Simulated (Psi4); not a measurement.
# C4H2N (3-cyano propargyl radical): UB2PLYP/cc-pVDZ (density fitting for correlation), part 2 of 2

Psi4 1.11. Earlier steps stand in the parts before.

## Step 3: The singlet cation, same level

job.json

```json
{
 "schema_name": "qcschema_input",
 "schema_version": 1,
 "molecule": {
  "schema_name": "qcschema_molecule",
  "schema_version": 2,
  "symbols": ["C", "C", "C", "C", "N", "H", "H"],
  "geometry": [-1.32579405, 1.91179813, 2.19308386, -0.26985289, 0.38932138, 0.4464478, 0.69524914, -1.00227294, -1.14999283, 1.75419497, -2.52960629, -2.90176895, 2.66415479, -3.8418888, -4.40691691, -3.07386631, 1.38382754, 3.11920084, -0.44408564, 3.68882098, 2.699984],
  "molecular_charge": 1,
  "molecular_multiplicity": 1,
  "fix_symmetry": "c1"
 },
 "driver": "energy",
 "model": {
  "method": "b2plyp",
  "basis": "cc-pVDZ"
 },
 "keywords": {
  "puream": true,
  "e_convergence": 1e-09,
  "d_convergence": 1e-08,
  "scf_type": "pk",
  "dft_radial_points": 99,
  "dft_spherical_points": 590,
  "num_frozen_docc": 5
 }
}
```

Started as:

```sh
psi4 --qcschema job.json -n 1 --memory 2200MB
```

stdout:

```text
Psi4 1.11 release

   => Loading Basis Set <=

    Name: CC-PVDZ
    Role: ORBITAL
    Keyword: BASIS

         ---------------------------------------------------------
                                   SCF
                              RKS Reference
                        1 Threads,   2098 MiB Core
         ---------------------------------------------------------

  ==> Geometry <==

    Molecular point group: c1
    Full point group: C1

    Geometry (in Bohr), charge = 1, multiplicity = 1:

       Center              X                  Y                   Z               Mass
    ------------   -----------------  -----------------  -----------------  -----------------
         C           -2.013193608899     2.902992949765     3.330132840152    12.000000000000
         C           -0.957252448899     1.380516199765     1.583496780152    12.000000000000
         C            0.007849581101    -0.011078120235    -0.012943849848    12.000000000000
         C            1.066795411101    -1.538411470235    -1.764719969848    12.000000000000
         N            1.976755231101    -2.850693980235    -3.269867929848    14.003074004430
         H           -3.761265868899     2.375022359765     4.256249820152     1.007825032230
         H           -1.131485198899     4.680015799765     3.837032980152     1.007825032230

  Running in c1 symmetry.

  Rotational constants: A =      9.63076  B =      0.07390  C =      0.07334 [cm^-1]
  Rotational constants: A = 288722.77259  B =   2215.45283  C =   2198.58247 [MHz]
  Nuclear repulsion =  115.365742594997570

  Charge       = 1
  Multiplicity = 1
  Electrons    = 32
  Nalpha       = 16
  Nbeta        = 16

  ==> Algorithm <==

  SCF Algorithm Type is PK.
  DIIS enabled.
  MOM disabled.
  Fractional occupation disabled.
  Guess Type is SAD.
  Energy threshold   = 1.00e-09
  Density threshold  = 1.00e-08
  Integral threshold = 1.00e-12

  ==> Primary Basis <==

  Basis Set: CC-PVDZ
    Blend: CC-PVDZ
    Number of shells: 36
    Number of basis functions: 80
    Number of Cartesian functions: 85
    Spherical Harmonics?: true
    Max angular momentum: 2

  ==> DFT Potential <==

   => LibXC <=

    Version 7.1.2

   => Composite Functional: B2PLYP <=

    B2PLYP Double Hybrid Exchange-Correlation Functional

    Deriv               =              1
    GGA                 =           TRUE
    Meta                =          FALSE

    Exchange Hybrid     =           TRUE
    MP2 Hybrid          =           TRUE

   => Exchange Functionals <=

    0.4700     XC_GGA_X_B88

   => Exact (HF) Exchange <=

    0.5300               HF

   => Correlation Functionals <=

    0.7300     XC_GGA_C_LYP

   => MP2 Correlation <=

    0.2700       MP2

   => LibXC Density Thresholds  <==

    XC_GGA_C_LYP:  1.00E-14
    XC_GGA_X_B88:  1.00E-15

   => Molecular Quadrature <=

    Radial Scheme          =       TREUTLER
    Pruning Scheme         =           NONE
    Nuclear Scheme         =       TREUTLER

    Blocking Scheme        =         OCTREE
    BS radius alpha        =              1
    Pruning alpha          =              1
    Radial Points          =             99
    Spherical Points       =            590
    Total Points           =         385637
    Total Blocks           =           2805
    Max Points             =            256
    Max Functions          =             80
    Weights Tolerance      =       1.00E-15

  ==> Integral Setup <==

  Using in-core PK algorithm.
   Calculation information:
      Number of atoms:                   7
      Number of AO shells:              36
      Number of primitives:            120
      Number of atomic orbitals:        85
      Number of basis functions:        80

      Integral cutoff                 1.00e-12
      Number of threads:                 1

  Performing in-core PK
  Using 10500840 doubles for integral storage.
  We computed 195400 shell quartets total.
  Whereas there are 222111 unique shell quartets.

  ==> DiskJK: Disk-Based J/K Matrices <==

    J tasked:                  Yes
    K tasked:                  Yes
    wK tasked:                  No
    Memory [MiB]:              839
    Schwarz Cutoff:          1E-12

  Cached 100.0% of DFT collocation blocks in 0.717 [GiB].

  Minimum eigenvalue in the overlap matrix is 9.4845983826E-05.
  Reciprocal condition number of the overlap matrix is 2.1202738560E-05.
    Using symmetric orthogonalization.

  ==> Pre-Iterations <==

  SCF Guess: Superposition of Atomic Densities via on-the-fly atomic UHF (no occupation information).

   -------------------------
    Irrep   Nso     Nmo
   -------------------------
     A         80      80
   -------------------------
    Total      80      80
   -------------------------

  ==> Iterations <==

                        Total Energy        Delta E     RMS |[F,P]|

   @RKS iter SAD:  -206.84334100261958   -2.06843e+02   0.00000e+00
   @RKS iter   1:  -207.43412475825767   -5.90784e-01   4.27834e-03 DIIS/ADIIS
   @RKS iter   2:  -207.36762278608595    6.65020e-02   6.42836e-03 DIIS/ADIIS
   @RKS iter   3:  -207.50286719734390   -1.35244e-01   8.65740e-04 DIIS/ADIIS
   @RKS iter   4:  -207.50553688335012   -2.66969e-03   3.29455e-04 DIIS/ADIIS
   @RKS iter   5:  -207.50593397506717   -3.97092e-04   1.44538e-04 DIIS/ADIIS
   @RKS iter   6:  -207.50601951881623   -8.55437e-05   4.76996e-05 DIIS
   @RKS iter   7:  -207.50603119282218   -1.16740e-05   2.27372e-05 DIIS
   @RKS iter   8:  -207.50603719357616   -6.00075e-06   6.45875e-06 DIIS
   @RKS iter   9:  -207.50603794713084   -7.53555e-07   1.58509e-06 DIIS
   @RKS iter  10:  -207.50603798883532   -4.17045e-08   2.97199e-07 DIIS
   @RKS iter  11:  -207.50603798989221   -1.05689e-09   7.70175e-08 DIIS
   @RKS iter  12:  -207.50603798994143   -4.92264e-11   3.86075e-08 DIIS
   @RKS iter  13:  -207.50603798994933   -7.90124e-12   1.22064e-08 DIIS
   @RKS iter  14:  -207.50603798995056   -1.22213e-12   5.64208e-09 DIIS
  Energy and wave function converged.

  ==> Post-Iterations <==

   Electrons on quadrature grid:
      Ntotal   =   32.0000000121 ; deviation = 1.205e-08

    Orbital Energies [Eh]
    ---------------------

    Doubly Occupied:

       1A    -15.127826     2A    -10.991931     3A    -10.984796
       4A    -10.941672     5A    -10.918862     6A     -1.289519
       7A     -1.214213     8A     -1.121980     9A     -1.004009
      10A     -0.854899    11A     -0.811128    12A     -0.695275
      13A     -0.688848    14A     -0.683774    15A     -0.612818
      16A     -0.582186

    Virtual:

      17A     -0.364097    18A     -0.227749    19A     -0.166635
      20A     -0.083005    21A     -0.040016    22A      0.019872
      23A      0.022908    24A      0.030480    25A      0.068747
      26A      0.140745    27A      0.182628    28A      0.272788
      29A      0.290703    30A      0.296207    31A      0.328089
      32A      0.332181    33A      0.377369    34A      0.423402
      35A      0.438266    36A      0.492371    37A      0.507012
      38A      0.568366    39A      0.570995    40A      0.678090
      41A      0.710072    42A      0.718812    43A      0.758626
      44A      0.765002    45A      0.775400    46A      0.792849
      47A      0.808197    48A      0.850788    49A      0.886850
      50A      0.976003    51A      0.987765    52A      1.019132
      53A      1.047176    54A      1.144890    55A      1.198477
      56A      1.237104    57A      1.265299    58A      1.307093
      59A      1.363844    60A      1.391177    61A      1.445175
      62A      1.466936    63A      1.560161    64A      1.660152
      65A      1.744178    66A      1.758604    67A      1.777963
      68A      1.803180    69A      1.804575    70A      2.083624
      71A      2.112183    72A      2.117675    73A      2.260952
      74A      2.420142    75A      2.483335    76A      2.693335
      77A      2.733003    78A      2.929917    79A      2.960639
      80A      3.047579

    Final Occupation by Irrep:
              A
    DOCC [    16 ]
    NA   [    16 ]
    NB   [    16 ]

  @RKS Final Energy:  -207.50603798995056

   => Energetics <=

    Nuclear Repulsion Energy =            115.3657425949975703
    One-Electron Energy =                -498.7450064441770223
    Two-Electron Energy =                 189.6841535813084931
    DFT Exchange-Correlation Energy =     -13.8109277220796010
    Empirical Dispersion Energy =           0.0000000000000000
    VV10 Nonlocal Energy =                  0.0000000000000000
    Total Energy =                       -207.5060379899505563

Computation Completed

Properties will be evaluated at   0.000000,   0.000000,   0.000000 [a0]

Properties computed using the SCF density matrix

 Multipole Moments:

 ------------------------------------------------------------------------------------
     Multipole            Electronic (a.u.)      Nuclear  (a.u.)        Total (a.u.)
 ------------------------------------------------------------------------------------

 L = 1.  Multiply by 2.5417464519 to convert [e a0] to [Debye]
 Dipole X            :          1.1772323           -2.4302708           -1.2530386
 Dipole Y            :         -1.6974196            3.5042977            1.8068781
 Dipole Z            :         -1.9473277            4.0200021            2.0726744
 Magnitude           :                                                    3.0217368

 ------------------------------------------------------------------------------------

	total time  =         14 seconds =       0.23 minutes

   => Loading Basis Set <=

    Name: (CC-PVDZ AUX)
    Role: RIFIT
    Keyword: DF_BASIS_MP2

	 --------------------------------------------------------
	                          DF-MP2
	      2nd-Order Density-Fitted Moller-Plesset Theory
	              RMP2 Wavefunction,   1 Threads

	 --------------------------------------------------------

   => Auxiliary Basis Set <=

  Basis Set: (CC-PVDZ AUX)
    Blend: CC-PVDZ-RI
    Number of shells: 102
    Number of basis functions: 308
    Number of Cartesian functions: 360
    Spherical Harmonics?: true
    Max angular momentum: 3

	 --------------------------------------------------------
	                 NBF =    80, NAUX =   308
	 --------------------------------------------------------
	   CLASS    FOCC     OCC    AOCC    AVIR     VIR    FVIR
	   PAIRS       5      16      11      64      64       0
	 --------------------------------------------------------

	-----------------------------------------------------------
	 ==================> DF-MP2 Energies <====================
	-----------------------------------------------------------
	 Reference Energy          =    -207.5060379899505563 [Eh]
	 Singles Energy            =      -0.0000000000000000 [Eh]
	 Same-Spin Energy          =      -0.2136632351593029 [Eh]
	 Opposite-Spin Energy      =      -0.5949602671417920 [Eh]
	 Correlation Energy        =      -0.8086235023010948 [Eh]
	 Total Energy              =    -208.3146614922516449 [Eh]
	-----------------------------------------------------------
	 ================> DF-SCS-MP2 Energies <==================
	-----------------------------------------------------------
	 SCS Same-Spin Scale       =       0.3333333333333333 [-]
	 SCS Opposite-Spin Scale   =       1.2000000000000000 [-]
	 SCS Same-Spin Energy      =      -0.0712210783864343 [Eh]
	 SCS Opposite-Spin Energy  =      -0.7139523205701503 [Eh]
	 SCS Correlation Energy    =      -0.7851733989565847 [Eh]
	 SCS Total Energy          =    -208.2912113889071293 [Eh]
	-----------------------------------------------------------

    B2PLYP Energy Summary
    ---------------------
    DFT Reference Energy                  =  -207.5060379899505563
    Scaled MP2 Correlation                =    -0.2183283456212956
    @Final double-hybrid DFT total energy =  -207.7243663355718581

	total time  =          0 seconds =       0.00 minutes

    Psi4 run time: 0:00:14.48
```

The result, in JSON:

```text
{
 "driver": "energy",
 "model": {
  "method": "b2plyp",
  "basis": "cc-pVDZ"
 },
 "success": true,
 "return_result": -207.72436633557186,
 "properties": {
  "calcinfo_nbasis": 80,
  "calcinfo_nmo": 80,
  "calcinfo_nalpha": 16,
  "calcinfo_nbeta": 16,
  "calcinfo_natom": 7,
  "nuclear_repulsion_energy": 115.36574259499757,
  "return_energy": -207.72436633557186,
  "scf_one_electron_energy": -498.745006444177,
  "scf_two_electron_energy": 189.6841535813085,
  "scf_xc_energy": -13.810927722079601,
  "scf_dipole_moment": [-1.2530385831383644, 1.8068780605981827, 2.07267436437011],
  "scf_total_energy": -207.50603798995056,
  "scf_iterations": 14
 }
}
```

Run time: 16 s. Hardware: 1 thread of Intel Xeon Platinum 8488C (Sapphire Rapids), shared host; peak memory 1.1 GiB.

## Step 4: Summary of results

This closing draws on all 2 parts.

Level: UB2PLYP/cc-pVDZ (density fitting for correlation), 5 core orbitals frozen.

| quantity | value |
| --- | --- |
| doublet C4H2N: total energy | -208.05126 Eh |
| doublet C4H2N: HOMO energy (SCF part's orbitals) (highest over α and β) | -8.15 eV |
| doublet C4H2N: LUMO energy (SCF part's orbitals) (lowest over α and β) | -1.90 eV |
| doublet C4H2N: ⟨S²⟩ | 0.861 |
| singlet cation: total energy | -207.72437 Eh |
| singlet cation: HOMO energy (SCF part's orbitals) | -15.84 eV |
| singlet cation: LUMO energy (SCF part's orbitals) | -9.91 eV |
| singlet cation: HOMO–LUMO gap (SCF part's orbitals) | 5.93 eV |
| vertical ionisation energy (to the singlet cation) | 8.895 eV |

What this shows: The vertical ionisation energy comes to 8.90 eV (205 kcal/mol). ⟨S²⟩ (doublet C4H2N) is 0.86 where a pure doublet has 0.75: the reference is spin-contaminated. With no_com the log's rotational constants are taken about the origin, not the centre of mass, so they aren't the molecule's.
